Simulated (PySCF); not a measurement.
Molfile (atoms numbered from 1):
```
C4H11N
     RDKit          3D

 16 15  0  0  0  0  0  0  0  0999 V2000
    2.2486   -0.9326    0.0159 C   0  0  0  0  0  0  0  0  0  0  0  0
    1.2492    0.1659   -0.3048 C   0  0  0  0  0  0  0  0  0  0  0  0
   -0.1759   -0.1832    0.0905 C   0  0  0  0  0  0  0  0  0  0  0  0
   -1.1035    0.8550   -0.2836 N   0  0  0  0  0  0  0  0  0  0  0  0
   -2.4734    0.5792    0.0607 C   0  0  0  0  0  0  0  0  0  0  0  0
    3.2724   -0.6402   -0.2614 H   0  0  0  0  0  0  0  0  0  0  0  0
    2.0106   -1.8610   -0.5279 H   0  0  0  0  0  0  0  0  0  0  0  0
    2.2523   -1.1733    1.0913 H   0  0  0  0  0  0  0  0  0  0  0  0
    1.5456    1.0978    0.2110 H   0  0  0  0  0  0  0  0  0  0  0  0
    1.2598    0.3992   -1.3823 H   0  0  0  0  0  0  0  0  0  0  0  0
   -0.2054   -0.4250    1.1803 H   0  0  0  0  0  0  0  0  0  0  0  0
   -0.4767   -1.1149   -0.4243 H   0  0  0  0  0  0  0  0  0  0  0  0
   -0.8092    1.7415    0.1198 H   0  0  0  0  0  0  0  0  0  0  0  0
   -2.8302   -0.3018   -0.4989 H   0  0  0  0  0  0  0  0  0  0  0  0
   -2.6491    0.3677    1.1397 H   0  0  0  0  0  0  0  0  0  0  0  0
   -3.1157    1.4258   -0.2259 H   0  0  0  0  0  0  0  0  0  0  0  0
  1  2  1  0
  2  3  1  0
  3  4  1  0
  4  5  1  0
  1  6  1  0
  1  7  1  0
  1  8  1  0
  2  9  1  0
  2 10  1  0
  3 11  1  0
  3 12  1  0
  4 13  1  0
  5 14  1  0
  5 15  1  0
  5 16  1  0
M  END
```

Geometry: PBE0-D3(BJ)/def2-SVP; GIAO absolute shieldings from PySCF, gas phase, non-relativistic, averaged over equivalent atoms.

At PBE0/6-31G* (92 basis functions, 5.6 s wall time on 1 thread of an x86-64 server CPU, shared host):
```tsv
atoms	σ (ppm)
C3	141.3
C5	157.6
C2	168.8
C1	180.7
N4	228.6
H11/H12	29.57
H14/H15/H16	29.63
H9/H10	30.45
H6/H7/H8	31.01
H13	32.56
```

Q: Predict the values at B3LYP/pcSseg-1 on the same geometry.

A: 
| atoms | σ at B3LYP/pcSseg-1 | change |
| --- | --- | --- |
| C3 | 119.5 | -21.8 |
| C5 | 139.7 | -17.9 |
| C2 | 149.9 | -18.9 |
| C1 | 165.0 | -15.7 |
| N4 | 210.8 | -17.8 |
| H11/H12 | 29.10 | -0.47 |
| H14/H15/H16 | 28.88 | -0.75 |
| H9/H10 | 30.01 | -0.44 |
| H6/H7/H8 | 30.38 | -0.63 |
| H13 | 32.07 | -0.49 |

The largest change is at C3 (sp3 CH2 bonded to N). Cost: 140 basis functions, 18 s wall time on 1 thread of an Arm Neoverse N1, shared host. The order of the carbon signals is the same at both levels.
